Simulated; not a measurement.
Molecule: CH, charge 1, multiplicity 1. 
Coordinates optimised at B3LYP-D3(BJ)/def2-TZVP:
```xyz
2

C      0.0000     0.0000    -0.1625
H      0.0000     0.0000     0.9750
```
Charge +1, spin multiplicity 1.

Total electronic energies in hartree. Correlated levels leave the core frozen; radicals and triplets are spin-unrestricted; no spin-orbit term is included. Non-relativistic. Basis-set limits of correlation are two-point, X^-3; Hartree-Fock from the larger set (for Q and 5 zeta extrapolated as (X+1)exp(-9√X)). [CCSD(T)-MP2]/basis is that difference in the basis named.

```
level                                                                 program  energy (Eh)
-------------------------------------------------------------  --------------  -----------
HF/cc-pVQZ                                                            unnamed    -37.90923
RI-HF/aug-cc-pVTZ                                                     unnamed          [?]
SVWN5/def2-TZVPD                                                      unnamed    -37.68670
PBE/def2-TZVPD                                                        unnamed          [?]
BLYP/def2-TZVPD                                                       unnamed    -38.08019
revPBE-D4/def2-TZVPD                                          unnamed + dftd4    -38.07949
PBE0-D3(BJ)/def2-TZVP                                         unnamed + dftd3    -38.03453
PBE0/def2-QZVPP                                                       unnamed    -38.03661
r2SCANh-D4/def2-TZVPD                                         unnamed + dftd4    -38.05231
B2GP-PLYP-D4/def2-TZVPD                                       unnamed + dftd4    -38.05197
B2PLYP-D4/def2-TZVPD                                          unnamed + dftd4    -38.06043
MP2/aug-cc-pVQZ                                                       unnamed    -38.00047
RI-MP2/def2-TZVPPD                                                    unnamed          [?]
RI-MP2/CBS(aug-cc-pVTZ,aug-cc-pVQZ)                                   unnamed     -38.0045
SCS-MP2/aug-cc-pVTZ                                                   unnamed    -38.00496
SCS-MP2/cc-pVQZ                                                       unnamed    -38.01263
CCSD/aug-cc-pVDZ                                                      unnamed    -38.00233
CCSD/CBS(def2-TZVPP,def2-QZVPP)                                       unnamed     -38.0310
CCSD(T)/aug-cc-pVQZ                                                   unnamed    -38.03032
CCSD(T)/cc-pV5Z                                                       unnamed    -38.03186
RI-MP2/CBS(aug-cc-pVTZ,aug-cc-pVQZ)+[CCSD(T)-MP2]/aug-cc-pVTZ         unnamed     -38.0359
RI-MP2/CBS(cc-pVTZ,cc-pVQZ)+[CCSD(T)-MP2]/cc-pVTZ                     unnamed     -38.0359
CCSD(T)/CBS(cc-pVQZ,cc-pV5Z)                                          unnamed     -38.0334
```

Task: Complete the blanks.

Result: 
- RI-HF/aug-cc-pVTZ, energy (Eh): -37.90758
- PBE/def2-TZVPD, energy (Eh): -38.02572
- RI-MP2/def2-TZVPPD, energy (Eh): -37.99214
